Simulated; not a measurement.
This script for an active-space calculation of AlCl with the program, Python API holds a mistake.

Script `run_cas.py`:
```python
import dft

GEOMETRY = """
Al    0.00000    0.00000    0.00000
Cl    0.00000    0.00000    2.16500
"""

mol = dft.Crystal.molecule()
for line in GEOMETRY.strip().splitlines():
    symbol, *xyz = line.split()
    mol = mol.atom(symbol, [float(v) for v in xyz])

base = mol.calculation()
base = base.basis("cc-pVDZ")
base = base.correlation(active_electrons=4, active_orbitals=4)
for method in [None]:
    summary = (base if method is None else base.correlation(method)).run(threads=1).report
    space = summary["configurations"]
    state = space["states"][0]
    print(method or "casscf", f"total {summary['free_energy_ev'] / 27.211386246:.6f} Ha, active-space state {state['energy']['hartree']:.6f} Ha, mean field {summary['reference_energy_ev'] / 27.211386246:.6f} Ha")
    print("  determinants", state["n_determinants"], " natural occupations", [round(n, 3) for n in space["natural_occupations"]])
print("effectively unpaired electrons, sum of min(n, 2 - n):", round(sum(min(n, 2 - n) for n in space["natural_occupations"]), 3))
```

`python run_cas.py` gives:
```text
Traceback (most recent call last):
  File "run_cas.py", line 14, in <module>
    base = base.basis("cc-pVDZ")
  ...
dft.errors.InputError: .basis: cutoff (an energy: a number in eV, or e.g. 30 * az.Ry) is a number, got 'cc-pVDZ'
```
(Library frames cut from the traceback.)

What is wrong, and how is it mended?

The fault: the basis name must go under gaussian=. The correction:

```diff
--- before
+++ after
@@ -13,3 +13,3 @@
 base = mol.calculation()
-base = base.basis("cc-pVDZ")
+base = base.basis(gaussian="cc-pVDZ")
 base = base.correlation(active_electrons=4, active_orbitals=4)
```

The mended script runs so:

Output of `python run_cas.py`:
```text
casscf total -701.515030 Ha, active-space state -701.515030 Ha, mean field -701.485618 Ha
  determinants 36  natural occupations [2.0, 1.885, 0.058, 0.058]
effectively unpaired electrons, sum of min(n, 2 - n): 0.23
```

What to keep in mind:
- Total energies depend on the basis set; only differences at equal settings carry meaning.
- The geometry is a force-field or estimated start, not a minimum of this method, and the basis set is short of its limit. The active space starts as a window about the frontier orbitals and is then optimised, not chosen by chemistry.
- The spin state was assumed, and another may lie lower.
- Run time: 1.1 s on 1 thread of Arm Neoverse V1 (shared host), peak memory 0.14 GiB.
